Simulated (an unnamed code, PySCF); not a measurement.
Complex: H2O (SMILES O) (first 3 atoms) with CH4O (SMILES CO); geometry from B3LYP-D3(BJ)/def2-TZVP.
(charge 0, multiplicity 1):
```xyz
9

O     -0.114     0.048    -0.310
H      0.660    -0.162    -0.840
H      0.098    -0.257     0.589
C      0.222     0.759     3.049
O      0.355    -0.531     2.446
H     -0.766     1.190     2.866
H      0.970     1.397     2.585
H      0.410     0.715     4.125
H     -0.311    -1.120     2.815
```

Basis-set superposition error: the interaction energy with monomers in their own basis, and in the dimer's basis (counterpoise).

The values were computed with the unnamed code (Gaussian orbitals); PySCF for 6-31G* rows. Values without a source in brackets are computed.

```json
[
 {"level": "HF/6-31G*", "uncorrected (meV)": "-247.7", "counterpoise (meV)": "-193.0", "difference": "54.7"},
 {"level": "SVWN5/def2-TZVPPD", "uncorrected (meV)": "-383.6", "counterpoise (meV)": "-380.3", "difference": "3.3"},
 {"level": "B3LYP/def2-TZVPPD", "uncorrected (meV)": "-210.5", "counterpoise (meV)": "-208.4", "difference": "2.1"},
 {"level": "PBE0/def2-TZVPPD", "uncorrected (meV)": "-233.4", "counterpoise (meV)": "-231.4", "difference": "1.9"},
 {"level": "BHLYP/def2-TZVPPD", "uncorrected (meV)": "-234.8", "counterpoise (meV)": "-233.0", "difference": "1.7"},
 {"level": "CAM-B3LYP/def2-TZVPPD", "uncorrected (meV)": "-249.5", "counterpoise (meV)": "-247.2", "difference": "2.3"},
 {"level": "wB97M-V/def2-TZVPPD", "uncorrected (meV)": "-247.5", "counterpoise (meV)": "-245.2", "difference": "2.3"},
 {"level": "MP2/aug-cc-pVDZ", "uncorrected (meV)": "-267.8", "counterpoise (meV)": "-221.1", "difference": "46.6"},
 {"level": "CCSD/aug-cc-pVTZ", "uncorrected (meV)": "-247.1", "counterpoise (meV)": "-223.2", "difference": "23.9"},
 {"level": "CCSD(T)/aug-cc-pVTZ", "uncorrected (meV)": "-262.8", "counterpoise (meV)": "-237.5", "difference": "25.4"}
]
```

The error is largest for HF/6-31G* (54.7 meV) and smallest for BHLYP/def2-TZVPPD (1.7 meV).

The unnamed code is a quantum-chemistry and plane-wave program.
